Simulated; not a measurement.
Pulling on the C1–Cl2 bond in CCl (multiplicity 2 held). Energies count from the point at 1.656 Å.


Restricted levels (R-, RO-) in cc, def2 and unpolarised 6-31G sets keep to the state of the molecule at rest. Unrestricted levels (U-) break spin symmetry where that is lower. Curves can end on different states.

Correlated levels freeze the cores.

Programs: an electronic-structure code. Each number belongs to the level named beside it.

Energies in kJ/mol.

| R (Å) | U-HF/cc-pV(D+d)Z | U-MP2/cc-pV(D+d)Z | RO-SCS-MP2/cc-pV(D+d)Z | U-CCSD/cc-pV(D+d)Z | U-CCSD(T)/cc-pV(D+d)Z |
|---|---|---|---|---|---|
| 1.325 | 302 | 298 | 300 | 311 | 314 |
| 1.491 | 57 | 54 | 55 | 59 | 61 |
| 1.656 | 0 | 0 | 0 | 0 | 0 |
| 1.822 | 20 | 25 | 23 | 20 | 18 |
| 1.988 | 71 | 80 | 75 | 70 | 67 |
| 2.236 | 148 | 211 | 168 | 159 | 156 |
| 2.484 | 181 | 295 | 256 | 238 | 238 |
| 2.899 | 198 | 340 | 374 | 309 | 321 |
| 3.313 | 203 | 353 | 452 | 327 | 343 |
| 3.810 | 205 | 358 | 496 | 333 | 350 |
| 4.472 | 206 | 360 | 490 | 335 | 352 |
| 5.300 | 207 | 360 | 423 | 336 | 353 |
| 6.625 | 207 | 360 | 272 | 336 | 353 |

Doubts at one or more of the structures used: a spin-contaminated determinant (U-HF/cc-pV(D+d)Z, U-MP2/cc-pV(D+d)Z, U-CCSD/cc-pV(D+d)Z, U-CCSD(T)/cc-pV(D+d)Z); a restricted determinant that unrestricted orbitals would lower (RO-SCS-MP2/cc-pV(D+d)Z); T1 above 0.05 (U-CCSD/cc-pV(D+d)Z, U-CCSD(T)/cc-pV(D+d)Z); the program's own flag: other amplitudes (U-CCSD/cc-pV(D+d)Z, U-CCSD(T)/cc-pV(D+d)Z).
